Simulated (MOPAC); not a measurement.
**C4H4O2 (2(5H)-Furanone) at PM6**

What is the adiabatic ionisation energy of C4H4O2 (2(5H)-Furanone) at PM6? 

The results are computed with MOPAC 23.2.5.

6 further runs of the same task are left out: 6 set aside as unsound or not needed.

**1. The system as given**

C4H4O2 has 10 atoms, charge 0, and is taken as a singlet. SMILES: `O=C1C=CCO1`. All atoms were displaced at random from a relaxed shape. The run starts from this shape.

Bond lengths: O1–C2 1.185 Å, C2–C3 1.470 Å, C3–C4 1.350 Å, C4–C5 1.492 Å, C2–O6 1.375 Å, C5–O6 1.417 Å, C3–H7 1.071 Å, C4–H8 1.101 Å, C5–H9 1.082 Å, C5–H10 1.105 Å. Some angles: O1–C2–C3 130.0°, O1–C2–O6 122.3°, C3–C2–O6 107.7°, C2–C3–C4 108.3°, C3–C4–C5 108.6°, C4–C5–O6 105.2°, C2–O6–C5 110.1°, C2–C3–H7 124.8°, C4–C3–H7 126.9°, C3–C4–H8 127.5°.

**2. A structure relaxation at PM6**

Input file mol.mop:

```
MULLIK GNORM=0.01 SINGLET EF DISP CYCLES=300 GRADIENTS PM6 AUX(PRECISION=6) THREADS=1
PM6 optimise

O     -2.250410    -1.167096     0.407545
C     -1.221489    -0.608754     0.225145
C      0.128209    -1.156731     0.029056
C      0.981509    -0.126353    -0.153262
C      0.215345     1.150203    -0.057112
O     -1.128432     0.761941     0.168275
H      0.367214    -2.200199     0.014262
H      2.060343    -0.180080    -0.368519
H      0.559011     1.789614     0.745825
H      0.258056     1.727135    -0.998654
```

Started as:

```sh
$ mopac mol.mop
```

mol.out:

```text
MOPAC v23.2.5
PM6 CALCULATION RESULTS
[...]
 *  GNORM      - EXIT WHEN GRADIENT NORM DROPS BELOW 0.010
[...]
           Empirical Formula: C4 H4 O2  =    10 atoms
      MOLECULAR POINT GROUP   :   Cs
[...]
 CYCLE:     1 TIME:   0.000 TIME LEFT:  2.00D  GRAD.:    96.887 HEAT: -55.90590
[...]
 CYCLE:    39 TIME:   0.000 TIME LEFT:  2.00D  GRAD.:     0.012 HEAT: -59.60068
[...]
     SCF FIELD WAS ACHIEVED
[...]
                              SUM =        -59.60068 KCAL/MOL = FINAL HEAT OF FORMATION
          TOTAL ENERGY            =      -1126.47796 EV
          ELECTRONIC ENERGY       =      -3837.71778 EV
          CORE-CORE REPULSION     =       2711.23983 EV
          COSMO AREA              =        111.85 SQUARE ANGSTROMS
          COSMO VOLUME            =         97.55 CUBIC ANGSTROMS
          GRADIENT NORM           =          0.01243          =       0.00393 PER ATOM
          IONIZATION POTENTIAL    =         11.089203 EV
          HOMO LUMO ENERGIES (EV) =        -11.089 -0.686
          NO. OF FILLED LEVELS    =         16
          MOLECULAR WEIGHT        =         84.0744         POINT GROUP:  Cs
[...]
                             CARTESIAN COORDINATES
   1    O       -2.282679839    -1.155428007     0.419741045
   2    C       -1.221241577    -0.638352791     0.226963964
   3    C        0.160233733    -1.164107233     0.013614281
   4    C        1.002227296    -0.137492115    -0.158234294
   5    C        0.241043648     1.164228996    -0.072299875
   6    O       -1.148114127     0.772027331     0.170814602
   7    H        0.349324010    -2.225528833     0.015128768
   8    H        2.066201339    -0.153240863    -0.334638033
   9    H        0.531107427     1.801191206     0.780971472
  10    H        0.233338128     1.745049514    -1.010636879
           Empirical Formula: C4 H4 O2  =    10 atoms
[...]
              NET ATOMIC CHARGES AND DIPOLE CONTRIBUTIONS
  ATOM NO.   TYPE          CHARGE      No. of ELECS.   s-Pop       p-Pop
    1          O          -0.430157        6.4302     1.84778     4.58237
    2          C           0.627305        3.3727     1.09368     2.27902
    3          C          -0.328777        4.3288     1.13645     3.19233
    4          C          -0.084872        4.0849     1.13066     2.95421
    5          C          -0.052019        4.0520     1.11197     2.94005
    6          O          -0.427080        6.4271     1.86963     4.55745
    7          H           0.200114        0.7999     0.79989
    8          H           0.168071        0.8319     0.83193
    9          H           0.163716        0.8363     0.83628
   10          H           0.163699        0.8363     0.83630
 DIPOLE           X         Y         Z       TOTAL
 POINT-CHG.     5.275     1.009    -0.909     5.447
 HYBRID        -0.319     0.022     0.052     0.324
 SUM            4.956     1.031    -0.857     5.134
[...]
 * JOB ENDED NORMALLY *
[...]
```

It took 0.14 s on 1 thread of Arm Neoverse N1, shared host.

Step by step:

```
step  energy from the first frame kept (eV)  largest force (eV/Å)
   0                                 0.0000                2.1623
   2                                -0.0827                2.1931
   4                                -0.1457                0.9618
   6                                -0.1557                0.2567
   8                                -0.1585                0.1397
  10                                -0.1598                0.0708
  12                                -0.1601                0.0322
  14                                -0.1602                0.0100
  16                                -0.1602                0.0107
  18                                -0.1602                0.0045
  20                                -0.1602                0.0023
  22                                -0.1602                0.0013
  24                                -0.1602                0.0006
  26                                -0.1602                0.0008
  28                                -0.1602                0.0004
  30                                -0.1602                0.0005
  32                                -0.1602                0.0004
  34                                -0.1602                0.0010
  36                                -0.1602                0.0004
  38                                -0.1602                0.0004
```

After the run. Bond lengths: O1–C2 1.196 Å, C2–C3 1.493 Å, C3–C4 1.339 Å, C4–C5 1.510 Å, C2–O6 1.413 Å, C5–O6 1.464 Å, C3–H7 1.078 Å, C4–H8 1.079 Å, C5–H9 1.104 Å, C5–H10 1.104 Å. Some angles: O1–C2–C3 133.8°, O1–C2–O6 118.9°, C3–C2–O6 107.3°, C2–C3–C4 109.3°, C3–C4–C5 109.7°, C4–C5–O6 104.9°, C2–O6–C5 108.8°, C2–C3–H7 120.6°, C4–C3–H7 130.2°, C3–C4–H8 129.1°.

**3. The doublet cation: a structure relaxation at PM6**

Input file input.mop:

```
PM6 DISP GNORM=0.05 UHF CHARGE=1 CYCLES=300 AUX(PRECISION=6) THREADS=1
optimise of C4H4O2

O     -2.282680 1    -1.155428 1     0.419741 1
C     -1.221242 1    -0.638353 1     0.226964 1
C      0.160234 1    -1.164107 1     0.013614 1
C      1.002227 1    -0.137492 1    -0.158234 1
C      0.241044 1     1.164229 1    -0.072300 1
O     -1.148114 1     0.772027 1     0.170815 1
H      0.349324 1    -2.225529 1     0.015129 1
H      2.066201 1    -0.153241 1    -0.334638 1
H      0.531107 1     1.801191 1     0.780971 1
H      0.233338 1     1.745050 1    -1.010637 1
```

Started as:

```sh
$ mopac input.mop
```

input.out, cut to the lines that bear on the results:

```text
MOPAC v23.2.5
PM6 CALCULATION RESULTS
[...]
 *  GNORM      - EXIT WHEN GRADIENT NORM DROPS BELOW 0.050
[...]
           Empirical Formula: C4 H4 O2  =    10 atoms
      MOLECULAR POINT GROUP   :   Cs
[...]
 CYCLE:     1 TIME:   0.016 TIME LEFT:  2.00D  GRAD.:   128.517 HEAT:  185.8995
[...]
 CYCLE:    33 TIME:   0.000 TIME LEFT:  2.00D  GRAD.:     0.046 HEAT:  169.1071
[...]
     SCF FIELD WAS ACHIEVED
[...]
                              SUM =        169.10707 KCAL/MOL = FINAL HEAT OF FORMATION
          TOTAL ENERGY            =      -1116.56025 EV
          ELECTRONIC ENERGY       =      -3754.37355 EV
          CORE-CORE REPULSION     =       2637.81330 EV
          COSMO AREA              =        113.56 SQUARE ANGSTROMS
          COSMO VOLUME            =         99.57 CUBIC ANGSTROMS
          GRADIENT NORM           =          0.04640          =       0.01467 PER ATOM
          IONIZATION POTENTIAL    =         15.983530 EV
          ALPHA SOMO LUMO (EV)    =        -16.617 -6.442
          BETA  SOMO LUMO (EV)    =        -15.984 -7.598
          NO. OF ALPHA ELECTRONS  =         16
          NO. OF BETA  ELECTRONS  =         15
          MOLECULAR WEIGHT        =         84.0744         POINT GROUP:  Cs
[...]
                             CARTESIAN COORDINATES
[...]
              NET ATOMIC CHARGES AND DIPOLE CONTRIBUTIONS
  ATOM NO.   TYPE          CHARGE      No. of ELECS.   s-Pop       p-Pop
    1          O          -0.023973        6.0240     1.84058     4.18339
    2          C           0.585250        3.4148     1.16376     2.25099
    3          C          -0.361911        4.3619     1.11002     3.25190
    4          C           0.102820        3.8972     1.14987     2.74730
    5          C          -0.202355        4.2024     1.11674     3.08561
    6          O          -0.105823        6.1058     1.92388     4.18194
    7          H           0.265383        0.7346     0.73462
    8          H           0.206675        0.7933     0.79333
    9          H           0.266920        0.7331     0.73308
   10          H           0.267015        0.7330     0.73299
 DIPOLE           X         Y         Z       TOTAL
 POINT-CHG.     4.080     0.358    -0.695     4.155
 HYBRID        -0.850     0.050     0.140     0.863
 SUM            3.230     0.408    -0.555     3.303
[...]
                    (S**2)  =    0.779151
[...]
 * JOB ENDED NORMALLY *
[...]
```

Wall time 0.16 s (1 thread of Arm Neoverse N1, shared host).

Steps, from the record of the run:

```csv
step,energy from the first frame kept (eV),largest force (eV/Å)
0,0.0000,3.6810
2,-0.5623,2.4761
4,-0.6373,0.8432
6,-0.6640,3.4049
8,-0.6871,0.8977
10,-0.7126,0.3889
12,-0.7224,0.1325
14,-0.7265,0.0981
16,-0.7275,0.0474
18,-0.7279,0.0300
20,-0.7281,0.0166
22,-0.7282,0.0082
24,-0.7282,0.0029
26,-0.7282,0.0024
28,-0.7282,0.0020
30,-0.7282,0.0014
32,-0.7282,0.0014
```

After the run. Bond lengths: O1–C2 1.144 Å, C2–C3 1.426 Å, C3–C4 1.346 Å, C4–C5 1.507 Å, C5–O6 1.369 Å, C3–H7 1.106 Å, C4–H8 1.097 Å, C5–H9 1.135 Å, C5–H10 1.135 Å. Some angles: O1–C2–C3 163.6°, C2–C3–C4 117.9°, C3–C4–C5 114.7°, C4–C5–O6 109.2°, C2–C3–H7 117.0°, C4–C3–H7 125.1°, C3–C4–H8 125.4°, C5–C4–H8 119.9°, C4–C5–H9 114.9°, C4–C5–H10 114.9°. A long bond or contact: C2–O6 1.968 Å.

**4. Summary of results**

Level: PM6.

```
                                                               quantity           value
                                    run 1, PM6: total energy at the end    -41.39730 Eh
                                              run 1, PM6: dipole moment          5.13 D
                                                run 1, PM6: HOMO energy       -11.09 eV
                                                run 1, PM6: LUMO energy        -0.69 eV
                                              run 1, PM6: HOMO–LUMO gap        10.40 eV
                                          run 1, PM6: heat of formation  -59.6 kcal/mol
                                doublet cation: total energy at the end    -41.03283 Eh
                             doublet cation: HOMO energy (over α and β)       -15.98 eV
                             doublet cation: LUMO energy (over α and β)        -7.60 eV
                                      doublet cation: heat of formation  169.1 kcal/mol
                                                   doublet cation: ⟨S²⟩           0.779
adiabatic ionisation energy (to the doublet cation, no zero-point term)        9.918 eV
```

The adiabatic ionisation energy (to the doublet cation, no zero-point term) is 9.92 eV (957 kJ/mol). The second species lost a bond as it relaxed, so this leads to another structure. The optimisation (run 1, PM6) took 38 steps and changed the energy by -0.160 eV. The optimisation (doublet cation) took 32 steps and changed the energy by -0.728 eV.
